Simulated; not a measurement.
Results of r²SCANh (plane waves, PAW) for antifluorite Mg2Si.

Input file:

Input:
```yaml
crystal:
  lattice:
    - [0.0, 3.1392966842, 3.1392966842]
    - [3.1392966842, 0.0, 3.1392966842]
    - [3.1392966842, 3.1392966842, 0.0]
  atoms:
    - { symbol: Mg, position: [0.25, 0.25, 0.25] }
    - { symbol: Mg, position: [0.75, 0.75, 0.75] }
    - { symbol: Si, position: [0.0, 0.0, 0.0] }
basis:
  ecutwfc: 520
  ecutrho_ratio: 4
  xc_grid: 3
kpoints:
  mp_grid: { grid: [8, 8, 8] }
hamiltonian:
  xc: r2scanh
  dispersion: none
  pseudopotentials: { kind: paw }
scf:
  occupations: { method: fermi_dirac, width: 0.01 }
  convergence: { dr2_threshold: 0.0000000003 }
output:
  forces: true
  stress: true
  eigenvalues: true
```

Output (set-up and result lines):

```
WARN output.stress: scf.exx.energy_threshold = 1e-6 eV is looser than the 3e-8 eV advised for a stress under a hybrid functional (1e-8 eV for each atom of the …
Crystal: 3 atoms, lattice volume = 61.877 Å³
Basis set: ecut = 520 eV, 1687 PW (Γ), exchange–correlation on 108×108×108 points (27 copies of the dense FFT grid, shifted against one another)
Bands: 16, of which v1, the nominal top of the filled ones, is band 12 counted from 1 (11 counted from 0)
Symmetry: 48 space group operations
Space group: Fm-3m (ITA 225), of the structure as read, at distance tolerance 4.0e-5 Å
k-points: 29 of 512
Functional: x = r2scan, c = r2scan; τ floored in thin density (d = 2e-4 eV/Å³), warm-up for x = 0.9 r2scan + 0.1 exact, c = r2scan; τ floored in thin density (d = 2e-4 eV/Å³)
SCF iter   1: F=—  HF=-4492.455668 eV  |F-HF|=—  |Δ(HF+E_count)|=         —  Δρ=7.02e-3  dr2=2.54e-2  dr2_τ=5.50e-3
SCF iter   2: F=—  HF=-4492.477999 eV  |F-HF|=—  |Δ(HF+E_count)|=   2.23e-2  Δρ=2.03e-3  dr2=1.51e-3  dr2_τ=6.95e-5
  ...
Crystal: 3 atoms, lattice volume = 61.877 Å³
Initial density: handed on by an earlier stage of this run
Functional: x = 0.9 r2scan + 0.1 exact, c = r2scan; τ floored in thin density (d = 2e-4 eV/Å³)
Crystal: 3 atoms, lattice volume = 61.877 Å³
SCF iter   2: F=—  HF=-4492.242956 eV  |F-HF|=—  |Δ(HF+E_count)|=   1.70e-8  Δρ=2.72e-6  dr2=7.81e-9  dr2_τ=1.66e-10
SCF iter   3: F=-4492.242956 eV  HF=-4492.242956 eV  |F-HF|=7.19e-11  |Δ(HF+E_count)|=   6.74e-9  Δρ=5.79e-7  dr2=1.19e-10  dr2_τ=9.28e-12
SCF 3 converged in 3 iterations: F = -4492.242956 eV  dr2 = 1.19e-10
Free energy (F): -4492.242956 eV
Internal energy: -4492.242956 eV  (E = F + TS)
E sigma→0 (E₀):  -4492.242956 eV
Fermi energy:    6.276448 eV
--- Forces (eV/Å), atoms counted from 1 ---
  atom   1  Mg     0.00000000    -0.00000000     0.00000000
  atom   2  Mg    -0.00000000    -0.00000000     0.00000000
  atom   3  Si    -0.00000000     0.00000000     0.00000000
--- Stress (GPa, compression-positive) ---
        1.577189      -0.000000      -0.000000
       -0.000000       1.577189       0.000000
        0.000000      -0.000000       1.577189
  P = ⅓ Tr σ = 1.5772 GPa (15.772 kbar)
```

The cell is one volume of an energy–volume scan, off the minimum.

The PAW data were made under PBE.
